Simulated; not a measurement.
Volume per atom (Å³/atom) of solids drawn from the class of elemental solids other than molecular ones, at two levels: PBE (PAW), and PBE-D4 (PAW).

```tsv
solid	PBE	PBE-D4
hcp Zr	23.39	23.04
hcp Ti	17.39	17.11
double-hcp La	37.13	35.38
hcp Hf	22.53	?
hcp Tc	14.44	14.14
body-centred tetragonal In	27.47	26.07
hcp Tl	31.43	29.57
hcp Y	32.88	?
hcp Zn	15.24	14.49
```

Task: Estimate the withheld PBE-D4 values from the other rows.

Result: One way: carry over the typical ratio. The ratios PBE-D4 / PBE of the other rows, in order: 0.9408, 0.9490, 0.9508, 0.9529, 0.9792, 0.9839, 0.9850; median 0.9529. hcp Hf: 22.53 × 0.9529 = 21.47 Å³/atom; the run gives 22.23 Å³/atom. hcp Y: 32.88 × 0.9529 = 31.33 Å³/atom; the run gives 32.01 Å³/atom. The ratios spread from 0.9408 to 0.9850, so such an estimate is rough. hcp Hf lies outside that spread.

Of 9 rows, PBE-D4 is the larger in 0 and the smaller in 9.

The program's runs of these crystals have no spin polarisation.

Spin–orbit coupling is left out, also for the solids with elements from indium on (double-hcp La, hcp Hf, body-centred tetragonal In, hcp Tl); its size isn't shown.

Caveats: the cell is over a tenth larger than the published one: the level's own overestimate first of all, though another phase or state, or a fault of the published cell, is possible (PBE: hcp Tl). The program's density-functional and Hartree–Fock values are scalar-relativistic unless marked +SOC, with PAW data made under PBE.
